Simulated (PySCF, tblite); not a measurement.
# C3H4: deprotonation

What do calculations give for the deprotonation of C3H4 (`C#CC`)?

Computed with tblite 0.8.0 and PySCF 2.14.0 and routines of our own; the level stands in each step. Atoms count from 0.

### Step 1. The system as given

7 atoms, charge 0, multiplicity 1; geometry from: start built from the parent or by distance geometry.

### Step 2. Geometry optimisation with GFN2-xTB

What the job is given:

```
{"job": {"kind": "relax", "xc": "GFN2-xTB", "basis": "xTB"}, "charge": 0, "multiplicity": 1}
C      1.710800    -0.094000    -0.037700
C      0.481500    -0.030100     0.054000
C     -0.959700     0.015900     0.213300
H      2.750700    -0.101200    -0.147400
H     -1.379600     0.418700    -0.726200
H     -1.383500    -0.963500     0.480500
H     -1.213500     0.764100     1.008900
```

Started as:

```bash
OMP_NUM_THREADS=1 python redox_run.py task.json out
```

This one command runs all jobs of the session in turn.

The program printed:

```text
step      E/eV     max force
  0    -227.99127    3.973
  1    -227.67459   11.421
  2    -228.08449    0.754
  3    -228.09632    0.396
  4    -228.10687    0.247
  5    -228.10784    0.119
  6    -228.10925    0.119
  7    -228.10958    0.099
  8    -228.10975    0.043
  9    -228.10986    0.049
 10    -228.11004    0.084
 11    -228.11019    0.075
 12    -228.11030    0.035
 13    -228.11036    0.029
 14    -228.11043    0.056
 15    -228.11051    0.061
 16    -228.11055    0.033
 17    -228.11057    0.014
 18    -228.11058    0.019
 19    -228.11059    0.030
 20    -228.11060    0.028
 21    -228.11061    0.012
 22    -228.11061    0.002
```

The steps of the relaxation: (the energy doesn't fall at every step)

| step | energy from step 0 (eV) | largest force (eV/Å) |
| --- | --- | --- |
| 0 | 0.0000 | 3.9732 |
| 1 | 0.3167 | 11.4207 |
| 2 | -0.0932 | 0.7544 |
| 3 | -0.1051 | 0.3956 |
| 4 | -0.1156 | 0.2470 |
| 5 | -0.1166 | 0.1189 |
| 6 | -0.1180 | 0.1191 |
| 7 | -0.1183 | 0.0989 |
| 8 | -0.1185 | 0.0426 |
| 9 | -0.1186 | 0.0486 |
| 10 | -0.1188 | 0.0844 |
| 11 | -0.1189 | 0.0751 |
| 12 | -0.1190 | 0.0354 |
| 13 | -0.1191 | 0.0289 |
| 14 | -0.1192 | 0.0558 |
| 15 | -0.1192 | 0.0613 |
| 16 | -0.1193 | 0.0333 |
| 17 | -0.1193 | 0.0142 |
| 18 | -0.1193 | 0.0190 |
| 19 | -0.1193 | 0.0300 |
| 20 | -0.1193 | 0.0283 |
| 21 | -0.1193 | 0.0120 |
| 22 | -0.1193 | 0.0020 |

Close pairs (by a distance rule), those that changed most:

| bond | before (Å) | after (Å) | change (Å) |
| --- | --- | --- | --- |
| C0–C1 | 1.234 | 1.196 | -0.038 |
| C2–H6 | 1.121 | 1.090 | -0.031 |
| C2–H4 | 1.105 | 1.090 | -0.015 |
| C2–H5 | 1.100 | 1.090 | -0.010 |
| C1–C2 | 1.451 | 1.446 | -0.005 |
| C0–H3 | 1.046 | 1.049 | +0.003 |

The final coordinates are the input of the step that follows.

### Step 3. Vibrational analysis with GFN2-xTB

What the job is given:

```
{"job": {"kind": "ir", "xc": "GFN2-xTB", "basis": "xTB"}, "charge": 0, "multiplicity": 1}
C      1.681344    -0.078284    -0.041858
C      0.492104    -0.021795     0.073265
C     -0.945125     0.046239     0.212364
H      2.723862    -0.127620    -0.142798
H     -1.393593     0.387501    -0.720417
H     -1.342478    -0.938655     0.456826
H     -1.209446     0.742422     1.008055
```

The program printed:

```text
mode    cm-1     km/mol
  1     296.6      0.08
  2     296.6      0.08
  3     645.2     23.55
  4     645.2     23.56
  5     997.2      8.00
  6    1033.5      6.17
  7    1033.5      6.15
  8    1388.0      3.38
  9    1455.7      5.39
 10    1455.8      5.42
 11    2305.0     25.25
 12    3004.5     25.49
 13    3004.6     25.44
 14    3011.6     21.56
 15    3402.1      2.89
ZPE 143.403  H(298)-E 156.585  G(298)-E 82.254 kJ/mol  S 249.31 J/(mol K)
```

Which atoms move in the most intense modes:

| cm⁻¹ | km/mol | atoms |
| --- | --- | --- |
| 645 | 23.6 | H3 84 %, C0 12 % |
| 645 | 23.6 | H3 84 %, C0 12 % |
| 997 | 8.0 | C2 45 %, C0 26 %, C1 10 % |
| 1034 | 6.2 | H4 34 %, H5 30 %, C2 19 % |
| 2305 | 25.2 | C1 59 %, C0 31 % |
| 3004 | 25.5 | H4 61 %, H5 19 %, H6 12 % |
| 3005 | 25.4 | H6 49 %, H5 42 % |
| 3012 | 21.6 | H5 33 %, H4 33 %, H6 32 % |

### Step 4. Geometry optimisation at PBE0-D3(BJ)/ma-def2-SVP

The job, as its differences from that of step 3:

```diff
@@ -1,2 +1,2 @@
-{"job": {"kind": "ir", "xc": "GFN2-xTB", "basis": "xTB"}, "charge": 0, "multiplicity": 1}
+{"job": {"xc": "PBE0", "basis": "ma-def2-SVP", "d3": "d3bj", "grid": 1, "kind": "geom"}, "charge": 0, "multiplicity": 1}
 C      1.681344    -0.078284    -0.041858
```

The program printed:

```text
step   0  E = -116.42327862  max force = 0.025798
step   1  E = -116.42469011  max force = 0.003512
step   2  E = -116.42469881  max force = 0.000053
optimisation converged
```

Run time: 3.4 s. Hardware: 1 thread of Intel Xeon Platinum 8375C at 2.90GHz, shared host.

Along the way:

| step | energy from step 0 (eV) | largest force component (eV/Å) |
| --- | --- | --- |
| 0 | 0.0000 | 1.3266 |
| 1 | -0.0384 | 0.1806 |
| 2 | -0.0386 | 0.0027 |

Distances of close pairs at the start and the end, largest changes first:

| bond | before (Å) | after (Å) | change (Å) |
| --- | --- | --- | --- |
| C0–H3 | 1.049 | 1.074 | +0.026 |
| C0–C1 | 1.196 | 1.212 | +0.016 |
| C2–H6 | 1.090 | 1.101 | +0.011 |
| C2–H5 | 1.090 | 1.101 | +0.011 |
| C2–H4 | 1.090 | 1.101 | +0.011 |
| C1–C2 | 1.446 | 1.453 | +0.008 |

The next job starts from the end point, and lists it.

| at the end point | value |
| --- | --- |
| point group (found at 0.08 Å tolerance) | C3v |
| rotational constants (GHz, main isotopes) | 158.3, 8.537, 8.537 |
| dipole moment (D) | 0.84 |

### Step 5. Harmonic vibrations (C3H4): PBE0-D3(BJ)/ma-def2-SVP

What the job is given:

```
{"job": {"xc": "PBE0", "basis": "ma-def2-SVP", "d3": "d3bj", "grid": 2, "kind": "hessian"}, "charge": 0, "multiplicity": 1}
C      1.702594    -0.080398    -0.043976
C      0.497827    -0.022506     0.072674
C     -0.946968     0.046869     0.212572
H      2.770837    -0.131410    -0.147351
H     -1.417650     0.392185    -0.720648
H     -1.367455    -0.940294     0.458341
H     -1.232709     0.745225     1.014041
```

The program printed:

```text
coarse grid: 5744 points
cycle   1  E = -116.3820761910  dE =  1.824e-01  |g| = 2.882e-01  |ddm| = 3.827e+00
cycle   2  E = -116.3876794501  dE = -5.603e-03  |g| = 2.488e-01  |ddm| = 1.198e+00
cycle   3  E = -116.4054392902  dE = -1.776e-02  |g| = 4.245e-02  |ddm| = 4.933e-01
cycle   4  E = -116.4055774706  dE = -1.382e-04  |g| = 3.701e-02  |ddm| = 7.210e-02
cycle   5  E = -116.4059296490  dE = -3.522e-04  |g| = 2.203e-03  |ddm| = 3.299e-02
cycle   6  E = -116.4059308345  dE = -1.185e-06  |g| = 7.860e-04  |ddm| = 5.624e-03
final grid: 55112 points
cycle   7  E = -116.4247039824  dE = -1.111e-05  |g| = 3.984e-03  |ddm| = 4.791e-02
cycle   8  E = -116.4247039061  dE =  7.636e-08  |g| = 4.108e-03  |ddm| = 1.255e-02
cycle   9  E = -116.4247082858  dE = -4.380e-06  |g| = 1.165e-03  |ddm| = 5.435e-03
cycle  10  E = -116.4247086373  dE = -3.515e-07  |g| = 5.778e-05  |ddm| = 1.164e-03
cycle  11  E = -116.4247086380  dE = -6.536e-10  |g| = 2.813e-05  |ddm| = 1.096e-04
cycle  12  E = -116.4247086382  dE = -2.063e-10  |g| = 3.235e-06  |ddm| = 4.315e-05
cycle  13  E = -116.4247086382  dE = -2.586e-12  |g| = 2.220e-07  |ddm| = 5.046e-06
converged SCF energy = -116.4247086382

mode    cm-1
  1     360.2
  2     360.2
  3     695.4
  4     695.4
  5     970.5
  6    1032.0
  7    1032.0
  8    1385.5
  9    1444.6
 10    1444.6
 11    2246.0
 12    3057.1
 13    3151.9
 14    3151.9
 15    3479.9
ZPE 146.585  H(298)-E 159.274  G(298)-E 85.820 kJ/mol  S 246.37 J/(mol K)
```

Run time: 31 s. Hardware: 1 thread of Intel Xeon Platinum 8375C at 2.90GHz, shared host; peak memory 1 GiB.

Zero-point energy 146.59 kJ/mol (xTB gave 143.40).

### Step 6. Single point (C3H4): wB97X-D3(BJ)/ma-def2-TZVP

Geometry: PBE0-D3(BJ)/ma-def2-SVP.

The job, as its differences from that of step 5:

```diff
@@ -1,2 +1,2 @@
-{"job": {"xc": "PBE0", "basis": "ma-def2-SVP", "d3": "d3bj", "grid": 2, "kind": "hessian"}, "charge": 0, "multiplicity": 1}
+{"job": {"kind": "sp", "xc": "wB97X", "basis": "ma-def2-TZVP", "d3": "d3bj", "grid": 2}, "charge": 0, "multiplicity": 1}
 C      1.702594    -0.080398    -0.043976
```

The program printed:

```text
coarse grid: 5744 points
cycle   1  E = -116.7443253354  dE =  2.660e-01  |g| = 2.511e-01  |ddm| = 2.142e+00
cycle   2  E = -116.7575321804  dE = -1.321e-02  |g| = 1.424e-01  |ddm| = 5.571e-01
cycle   3  E = -116.7618811281  dE = -4.349e-03  |g| = 4.883e-02  |ddm| = 1.630e-01
cycle   4  E = -116.7623561532  dE = -4.750e-04  |g| = 2.338e-02  |ddm| = 4.451e-02
cycle   5  E = -116.7624859932  dE = -1.298e-04  |g| = 2.513e-03  |ddm| = 2.965e-02
cycle   6  E = -116.7624878452  dE = -1.852e-06  |g| = 7.301e-04  |ddm| = 7.249e-03
final grid: 55112 points
cycle   7  E = -116.7536032743  dE = -2.031e-05  |g| = 1.444e-03  |ddm| = 1.148e-01
cycle   8  E = -116.7536036434  dE = -3.692e-07  |g| = 7.206e-04  |ddm| = 5.603e-03
cycle   9  E = -116.7536037437  dE = -1.003e-07  |g| = 2.771e-04  |ddm| = 1.437e-03
cycle  10  E = -116.7536037583  dE = -1.457e-08  |g| = 1.437e-04  |ddm| = 3.085e-04
cycle  11  E = -116.7536037631  dE = -4.785e-09  |g| = 1.249e-05  |ddm| = 1.190e-04
converged SCF energy = -116.7536037631
```

Run time: 2.5 s. Hardware: 1 thread of Intel Xeon Platinum 8375C at 2.90GHz, shared host.

### Step 7. Relaxing the molecule with GFN2-xTB

This step treats C3H3−, `[CH-]=C=C`.

What the job is given:

```
{"job": {"kind": "relax", "xc": "GFN2-xTB", "basis": "xTB"}, "charge": -1, "multiplicity": 1}
C      1.718800    -0.086500    -0.049300
C      0.487100    -0.013900     0.049700
C     -0.929500     0.039300     0.215800
H      2.768300    -0.116800    -0.168000
H     -1.370700    -0.944100     0.469700
H     -1.243700     0.743500     1.005300
```

The program printed:

```text
step      E/eV     max force
  0    -216.87289    1.936
  1    -216.89532    2.342
  2    -216.92293    1.140
  3    -216.94055    0.562
  4    -216.95568    0.392
  5    -216.96672    0.367
  6    -216.97286    0.295
  7    -216.97775    0.197
  8    -216.98123    0.186
  9    -216.98424    0.181
 10    -216.98702    0.165
 11    -216.98921    0.116
 12    -216.99061    0.117
 13    -216.99146    0.130
 14    -216.99262    0.176
 15    -216.99907    0.478
 16    -216.92955    2.546
 17    -216.99739    0.698
 18    -216.99297    0.865
 19    -217.01650    0.426
 20    -217.04790    1.062
 21    -216.91939    3.002
 22    -217.09114    0.673
 23    -217.11416    0.479
 24    -217.11677    0.951
 25    -217.13359    0.329
 26    -217.13656    0.318
 27    -217.14185    0.364
 28    -217.14337    0.249
 29    -217.14449    0.083
 30    -217.14496    0.074
 31    -217.14553    0.150
 32    -217.14615    0.187
 33    -217.14696    0.165
 34    -217.14748    0.090
 35    -217.14761    0.025
 36    -217.14763    0.011
 37    -217.14763    0.010
```

Relaxation path: (not every step is listed) (the energy doesn't fall at every step)

| step | energy from step 0 (eV) | largest force (eV/Å) |
| --- | --- | --- |
| 0 | 0.0000 | 1.9365 |
| 1 | -0.0224 | 2.3419 |
| 2 | -0.0500 | 1.1399 |
| 3 | -0.0677 | 0.5620 |
| 4 | -0.0828 | 0.3923 |
| 5 | -0.0938 | 0.3668 |
| 6 | -0.1000 | 0.2945 |
| 7 | -0.1049 | 0.1967 |
| 8 | -0.1083 | 0.1860 |
| 10 | -0.1141 | 0.1651 |
| 12 | -0.1177 | 0.1168 |
| 14 | -0.1197 | 0.1757 |
| 16 | -0.0567 | 2.5458 |
| 18 | -0.1201 | 0.8650 |
| 20 | -0.1750 | 1.0616 |
| 22 | -0.2182 | 0.6733 |
| 24 | -0.2439 | 0.9513 |
| 26 | -0.2637 | 0.3184 |
| 28 | -0.2705 | 0.2491 |
| 30 | -0.2721 | 0.0742 |
| 32 | -0.2733 | 0.1866 |
| 33 | -0.2741 | 0.1650 |
| 34 | -0.2746 | 0.0901 |
| 35 | -0.2747 | 0.0247 |
| 36 | -0.2747 | 0.0110 |
| 37 | -0.2747 | 0.0099 |

Close pairs (by a distance rule), those that changed most:

| bond | before (Å) | after (Å) | change (Å) |
| --- | --- | --- | --- |
| C1–C2 | 1.427 | 1.343 | -0.085 |
| C0–H3 | 1.057 | 1.091 | +0.035 |
| C0–C1 | 1.238 | 1.255 | +0.017 |
| C2–H4 | 1.107 | 1.092 | -0.015 |
| C2–H5 | 1.104 | 1.092 | -0.011 |

The end geometry stands in the next job.

### Step 8. Infrared spectrum with GFN2-xTB

What the job is given:

```
{"job": {"kind": "ir", "xc": "GFN2-xTB", "basis": "xTB"}, "charge": -1, "multiplicity": 1}
C      1.791353    -0.188342     0.275383
C      0.545896    -0.065024     0.186974
C     -0.772126    -0.046236     0.441737
H      2.559165    -0.005449    -0.478120
H     -1.412860    -0.914226     0.271885
H     -1.281057     0.840743     0.825293
```

The program printed:

```text
mode    cm-1     km/mol
  1     231.7     46.01
  2     342.3      1.62
  3     473.3     10.84
  4     739.7    214.57
  5     800.8      0.13
  6    1002.1      0.87
  7    1188.9      8.88
  8    1470.6     28.32
  9    2043.6    571.25
 10    2839.9    379.83
 11    2843.6    783.98
 12    2892.0    108.53
ZPE 100.895  H(298)-E 114.390  G(298)-E 37.432 kJ/mol  S 258.12 J/(mol K)
```

Which atoms move in the most intense modes:

| cm⁻¹ | km/mol | atoms |
| --- | --- | --- |
| 232 | 46.0 | C2 33 %, C1 22 %, H4 21 %, H5 21 % |
| 473 | 10.8 | C1 39 %, H5 20 %, H4 20 %, H3 13 % |
| 740 | 214.6 | H3 73 %, C0 18 % |
| 1471 | 28.3 | H5 38 %, H4 38 %, C2 20 % |
| 2044 | 571.2 | C1 65 %, C0 22 % |
| 2840 | 379.8 | H5 46 %, H4 45 % |
| 2844 | 784.0 | H3 82 % |
| 2892 | 108.5 | H4 45 %, H5 44 % |

### Step 9. Relaxing the molecule at PBE0-D3(BJ)/ma-def2-SVP

This step treats C3H3−, `[CH-]=C=C`.

The job, as its differences from that of step 8:

```diff
@@ -1,2 +1,2 @@
-{"job": {"kind": "ir", "xc": "GFN2-xTB", "basis": "xTB"}, "charge": -1, "multiplicity": 1}
+{"job": {"xc": "PBE0", "basis": "ma-def2-SVP", "d3": "d3bj", "grid": 1, "kind": "geom"}, "charge": -1, "multiplicity": 1}
 C      1.791353    -0.188342     0.275383
```

The program printed:

```text
step   0  E = -115.80104830  max force = 0.042182
step   1  E = -115.80185369  max force = 0.017064
step   2  E = -115.80411557  max force = 0.009882
step   3  E = -115.80489243  max force = 0.004505
step   4  E = -115.80522464  max force = 0.005856
step   5  E = -115.80537587  max force = 0.002570
step   6  E = -115.80543399  max force = 0.000824
step   7  E = -115.80545296  max force = 0.000356
step   8  E = -115.80545489  max force = 0.000047
optimisation converged
```

It took 8.9 s on 1 thread of Intel Xeon Platinum 8375C at 2.90GHz, shared host.

Along the way:

| step | energy from step 0 (eV) | largest force component (eV/Å) |
| --- | --- | --- |
| 0 | 0.0000 | 2.1691 |
| 1 | -0.0219 | 0.8775 |
| 2 | -0.0835 | 0.5082 |
| 3 | -0.1046 | 0.2317 |
| 4 | -0.1136 | 0.3011 |
| 5 | -0.1178 | 0.1322 |
| 6 | -0.1193 | 0.0424 |
| 7 | -0.1199 | 0.0183 |
| 8 | -0.1199 | 0.0024 |

Distances of close pairs at the start and the end, largest changes first:

| bond | before (Å) | after (Å) | change (Å) |
| --- | --- | --- | --- |
| C0–C1 | 1.255 | 1.282 | +0.028 |
| C1–C2 | 1.343 | 1.357 | +0.014 |
| C0–H3 | 1.091 | 1.099 | +0.007 |
| C2–H4 | 1.092 | 1.097 | +0.005 |
| C2–H5 | 1.092 | 1.097 | +0.005 |

The final coordinates are the input of the step that follows.

| at the end point | value |
| --- | --- |
| point group (found at 0.08 Å tolerance) | Cs |
| rotational constants (GHz, main isotopes) | 203.7, 9.443, 9.264 |

### Step 10. Harmonic vibrations (C₃H₃−, [CH-]=C=C, multiplicity 1): PBE0-D3(BJ)/ma-def2-SVP

What the job is given:

```
{"job": {"xc": "PBE0", "basis": "ma-def2-SVP", "d3": "d3bj", "grid": 2, "kind": "hessian"}, "charge": -1, "multiplicity": 1}
C      1.852981    -0.198674     0.325695
C      0.573921    -0.106775     0.321953
C     -0.776404    -0.045116     0.437953
H      2.460991     0.021046    -0.562462
H     -1.411915    -0.916472     0.235884
H     -1.285256     0.870700     0.764092
```

The program printed:

```text
coarse grid: 5120 points
cycle   1  E = -115.7045643139  dE =  1.980e-01  |g| = 4.661e-01  |ddm| = 3.098e+00
cycle   2  E = -115.6575188223  dE =  4.705e-02  |g| = 6.146e-01  |ddm| = 3.459e+00
cycle   3  E = -115.7852223427  dE = -1.277e-01  |g| = 5.964e-02  |ddm| = 3.092e+00
cycle   4  E = -115.7856149932  dE = -3.927e-04  |g| = 4.796e-02  |ddm| = 1.384e-01
cycle   5  E = -115.7862555637  dE = -6.406e-04  |g| = 1.374e-02  |ddm| = 7.413e-02
cycle   6  E = -115.7863048635  dE = -4.930e-05  |g| = 1.445e-03  |ddm| = 1.532e-02
cycle   7  E = -115.7863055083  dE = -6.448e-07  |g| = 1.685e-04  |ddm| = 6.581e-03
final grid: 49744 points
cycle   8  E = -115.8054525995  dE = -5.677e-06  |g| = 4.435e-03  |ddm| = 5.330e-02
cycle   9  E = -115.8054500922  dE =  2.507e-06  |g| = 5.277e-03  |ddm| = 2.000e-02
cycle  10  E = -115.8054588471  dE = -8.755e-06  |g| = 6.976e-04  |ddm| = 7.954e-03
cycle  11  E = -115.8054589824  dE = -1.353e-07  |g| = 8.605e-05  |ddm| = 9.434e-04
cycle  12  E = -115.8054589837  dE = -1.300e-09  |g| = 5.531e-05  |ddm| = 8.027e-04
cycle  13  E = -115.8054589846  dE = -8.648e-10  |g| = 1.006e-05  |ddm| = 2.318e-04
cycle  14  E = -115.8054589846  dE = -3.683e-11  |g| = 1.099e-06  |ddm| = 1.452e-04
converged SCF energy = -115.8054589846

mode    cm-1
  1     383.4
  2     455.3
  3     519.9
  4     701.8
  5     828.3
  6    1005.7
  7    1126.6
  8    1421.8
  9    1954.1
 10    3109.8
 11    3150.5
 12    3185.1
ZPE 106.719  H(298)-E 119.375  G(298)-E 43.975 kJ/mol  S 252.89 J/(mol K)
```

Run time: 25 s. Hardware: 1 thread of Intel Xeon Platinum 8375C at 2.90GHz, shared host; peak memory 0.88 GiB.

Zero-point energy 106.72 kJ/mol (xTB gave 100.89).

### Step 11. Single point (C₃H₃−, [CH-]=C=C, multiplicity 1): wB97X-D3(BJ)/ma-def2-TZVP

Geometry: PBE0-D3(BJ)/ma-def2-SVP.

What the job is given:

```
{"job": {"kind": "sp", "xc": "wB97X", "basis": "ma-def2-TZVP", "d3": "d3bj", "grid": 2}, "charge": -1, "multiplicity": 1}
C      1.852981    -0.198674     0.325695
C      0.573921    -0.106775     0.321953
C     -0.776404    -0.045116     0.437953
H      2.460991     0.021046    -0.562462
H     -1.411915    -0.916472     0.235884
H     -1.285256     0.870700     0.764092
```

The program printed:

```text
coarse grid: 5120 points
cycle   1  E = -116.0737684120  dE =  2.298e-01  |g| = 3.961e-01  |ddm| = 1.919e+00
cycle   2  E = -116.1088986118  dE = -3.513e-02  |g| = 3.100e-01  |ddm| = 9.286e-01
cycle   3  E = -116.1339429777  dE = -2.504e-02  |g| = 4.248e-02  |ddm| = 3.191e-01
cycle   4  E = -116.1343738215  dE = -4.308e-04  |g| = 3.318e-02  |ddm| = 1.085e-01
cycle   5  E = -116.1347143126  dE = -3.405e-04  |g| = 5.456e-03  |ddm| = 5.677e-02
cycle   6  E = -116.1347409303  dE = -2.662e-05  |g| = 3.386e-03  |ddm| = 4.745e-02
cycle   7  E = -116.1347481918  dE = -7.261e-06  |g| = 9.204e-04  |ddm| = 2.829e-02
final grid: 49744 points
cycle   8  E = -116.1261031825  dE = -1.684e-05  |g| = 1.568e-03  |ddm| = 6.515e-02
cycle   9  E = -116.1261041289  dE = -9.465e-07  |g| = 9.256e-04  |ddm| = 1.264e-02
cycle  10  E = -116.1261044417  dE = -3.128e-07  |g| = 2.877e-04  |ddm| = 4.553e-03
cycle  11  E = -116.1261045535  dE = -1.117e-07  |g| = 1.669e-04  |ddm| = 5.164e-03
cycle  12  E = -116.1261045803  dE = -2.684e-08  |g| = 7.576e-05  |ddm| = 1.912e-03
cycle  13  E = -116.1261045925  dE = -1.219e-08  |g| = 2.793e-05  |ddm| = 1.992e-03
cycle  14  E = -116.1261045931  dE = -6.550e-10  |g| = 8.756e-06  |ddm| = 2.361e-04
converged SCF energy = -116.1261045931
```

It took 2.4 s on 1 thread of Intel Xeon Platinum 8375C at 2.90GHz, shared host.

### Step 12. Single point (C₃H₃ radical): wB97X-D3(BJ)/ma-def2-TZVP

Geometry: PBE0-D3(BJ)/ma-def2-SVP, that of another charge or spin state.

What the job is given:

```
{"job": {"kind": "sp", "xc": "wB97X", "basis": "ma-def2-TZVP", "d3": "d3bj", "grid": 2}, "charge": 0, "multiplicity": 2}
C      1.852981    -0.198674     0.325695
C      0.573921    -0.106775     0.321953
C     -0.776404    -0.045116     0.437953
H      2.460991     0.021046    -0.562462
H     -1.411915    -0.916472     0.235884
H     -1.285256     0.870700     0.764092
```

The program printed:

```text
final grid: 49744 points
cycle   1  E = -116.0609082263  dE = -3.276e-02  |g| = 1.389e-01  |ddm| = 3.990e-01
cycle   2  E = -116.0679562401  dE = -7.048e-03  |g| = 8.689e-02  |ddm| = 1.906e-01
cycle   3  E = -116.0716981651  dE = -3.742e-03  |g| = 2.754e-02  |ddm| = 8.038e-02
cycle   4  E = -116.0722888686  dE = -5.907e-04  |g| = 1.210e-02  |ddm| = 2.470e-02
cycle   5  E = -116.0727369508  dE = -4.481e-04  |g| = 3.780e-03  |ddm| = 3.986e-02
cycle   6  E = -116.0727994123  dE = -6.246e-05  |g| = 2.191e-03  |ddm| = 1.260e-02
cycle   7  E = -116.0728135053  dE = -1.409e-05  |g| = 1.341e-03  |ddm| = 5.046e-03
cycle   8  E = -116.0728227998  dE = -9.294e-06  |g| = 6.203e-04  |ddm| = 5.121e-03
cycle   9  E = -116.0728251397  dE = -2.340e-06  |g| = 1.767e-04  |ddm| = 3.314e-03
cycle  10  E = -116.0728252697  dE = -1.300e-07  |g| = 5.371e-05  |ddm| = 8.972e-04
cycle  11  E = -116.0728252788  dE = -9.055e-09  |g| = 1.885e-05  |ddm| = 3.245e-04
converged SCF energy = -116.0728252788
```

Wall time 4.2 s (1 thread of Intel Xeon Platinum 8375C at 2.90GHz, shared host).

### Step 13. Single point (C₃H₄): wB97X-D3(BJ)/ma-def2-TZVP in 1,4-dioxane

Geometry: PBE0-D3(BJ)/ma-def2-SVP.

What the job is given:

```
{"job": {"kind": "sp", "xc": "wB97X", "basis": "ma-def2-TZVP", "d3": "d3bj", "grid": 2, "solvent": "1,4-dioxane"}, "charge": 0, "multiplicity": 1}
C      1.702594    -0.080398    -0.043976
C      0.497827    -0.022506     0.072674
C     -0.946968     0.046869     0.212572
H      2.770837    -0.131410    -0.147351
H     -1.417650     0.392185    -0.720648
H     -1.367455    -0.940294     0.458341
H     -1.232709     0.745225     1.014041
```

The program printed:

```text
final grid: 55112 points
cycle   1  E = -116.7559653185  dE = -1.054e-04  |g| = 5.521e-03  |ddm| = 1.006e-01
cycle   2  E = -116.7559743273  dE = -9.009e-06  |g| = 3.425e-03  |ddm| = 2.250e-02
cycle   3  E = -116.7559771841  dE = -2.857e-06  |g| = 1.205e-03  |ddm| = 4.124e-03
cycle   4  E = -116.7559775929  dE = -4.088e-07  |g| = 5.421e-04  |ddm| = 2.755e-03
cycle   5  E = -116.7559777033  dE = -1.104e-07  |g| = 6.187e-05  |ddm| = 1.282e-03
cycle   6  E = -116.7559777049  dE = -1.618e-09  |g| = 2.004e-05  |ddm| = 2.482e-04
converged SCF energy = -116.7559777049
```

Run time: 2.3 s. Hardware: 1 thread of Intel Xeon Platinum 8375C at 2.90GHz, shared host.

(Continued in part 2 of 3.)
